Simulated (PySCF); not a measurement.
**Structure from 2D NMR**

Compound of formula C6H8. Correlations simulated from computed shifts and the bond graph:

HSQC (one-bond C–H):
```
  δH    δC
1.93   4.8
1.25   2.4
0.63  10.6
0.52  10.6
```

COSY cross peaks (H two or three bonds apart, from the bond graph; peaks can be absent where the dihedral angle is near 90°):
```
  δH    δH
1.25  0.63
1.25  0.52
0.63  0.52
```

HMBC (two and three bonds, from the bond graph):
```
  δH                δC
1.93        89.6, 77.1
1.25  89.6, 77.1, 10.6
0.63   89.6, 10.6, 2.4
0.52   89.6, 10.6, 2.4
```

Carbons without hydrogens: δ 89.6, 77.1.

- geometry: GFN2-xTB
- shieldings: GIAO PBE0/pcSseg-1
- run in PySCF 2.14.0 with density-fitted response routines
- averaged over atoms made equivalent by symmetry, fast rotation or ring inversion, a single conformation, no solvent, non-relativistic Hamiltonian

Shifts are taken against calculated references (same method and geometry level): 1H and 13C vs TMS.

Exchangeable hydrogens are left out of these lists.

Task: Which molecule is this?

Result: SMILES CC#CC1CC1.

Numbering as in the mapped SMILES `[CH3:1][C:2]#[C:3][CH:4]1[CH2:5][CH2:6]1` (H(Xn): hydrogen on atom n). Ha(C5), Ha(C6) are cis to C3 on the ring; Hb(C5), Hb(C6) are trans to C3 on the ring.

- δC 89.6 is C3, an alkyne carbon.
- δC 77.1 is C2, an alkyne carbon.
- δC 10.6 is C5/C6, a three-membered-ring carbon (δH 0.63, 0.52).
- δC 4.8 is C1, a propargylic methyl carbon (δH 1.93).
- δC 2.4 is C4, a three-membered-ring carbon (δH 1.25).
- HMBC from δH 1.93 reaches the proton-free carbons C3, C2.
- HMBC from δH 1.25 reaches the proton-free carbons C3, C2.
- HMBC from δH 0.63 reaches the proton-free carbon C3.
- HMBC from δH 0.52 reaches the proton-free carbon C3.
- COSY links 1.25–0.63, 1.25–0.52, 0.63–0.52.

This is the structure that produced the data.

Shifts are as computed. Against solution values, carbons near 30 ppm lie about +3 ppm off and those near 130 ppm about +5 ppm. Of 1211 compounds with measured shifts, 218 miss one by over three times the rms of a fit or turn the order of signals round; such compounds aren't used in these exercises.

Timing: the PBE0/pcSseg-1 NMR shielding run behind this (14 atoms in its input) needed 22 s (wall time) on one thread of Arm Neoverse N1, with a peak memory of 0.68 GiB. The host was shared, so the time is rough.
